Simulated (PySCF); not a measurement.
The group X on NC-X is varied. Isolated molecules, 0 K electronic values unless said otherwise. Strings in code marks are SMILES.

B3LYP has the VWN-RPA correlation part, as in Gaussian. 

A: X = thioformyl (`N#CC=S`)
B: X = silyl (`C(#N)[SiH3]`)
C: X = ethyl (`CCC#N`)
D: X = amino (`C(#N)N`)
E: X = formyl
F: X = hydroxy (`N#CO`)

Q: Put the candidates in order of dipole moment, lowest first, for B3LYP-D3(BJ)/def2-TZVP (PySCF 2.14.0).

A: E (2.43 D), A (2.59 D), B (3.51 D), F (4.01 D), C (4.11 D), D (4.66 D)
